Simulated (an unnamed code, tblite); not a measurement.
Elastic constant C12 (GPa) of solids drawn from the class of tetrahedrally bonded semiconductors and semimetals, at two levels: GFN2-xTB tight binding with its D4 term, in tblite, supercell at the zone centre, Fermi filling at 1000 K (free energies), no spin polarisation (tblite), and PBE (PAW; the unnamed code).

| solid | GFN2-xTB | PBE | shift (%) |
|---|---|---|---|
| zinc-blende CuI | 39.3 | 33.1 | -15.8 |
| zinc-blende BP | 93.1 | 73.3 | -21 |
| 2H-SiC | 184 | 102 | -45 |
| cubic BN | 178 | 169 | -5.1 |
| wurtzite BN (high-pressure phase) | 145 | 129 | -11.0 |
| zinc-blende GaAs | 32.2 | 41.6 | +29 |

The shifts run from -45 % to +29 %, with a median of -13.4 %.

Over all 6 rows PBE is the larger in 1.

The unnamed code's runs of these crystals have no spin polarisation.

Spin–orbit coupling is left out, also for the solids with elements from indium on (zinc-blende CuI); its size isn't shown.

Each level is taken at its own relaxed cell, except GFN2-xTB for zinc-blende CuI, whose cell was kept at its starting size and not relaxed at that level, so part of that row's shift may come from the cell. Caveats: the method was fitted mainly to molecules (GFN2-xTB: zinc-blende CuI, zinc-blende BP, 2H-SiC, cubic BN, wurtzite BN, zinc-blende GaAs); the run uses a supercell at the zone centre in place of a k mesh (GFN2-xTB: zinc-blende CuI, zinc-blende BP, 2H-SiC, cubic BN, wurtzite BN, zinc-blende GaAs). The unnamed code's density-functional and Hartree–Fock values are scalar-relativistic unless marked +SOC, with PAW data made under PBE.
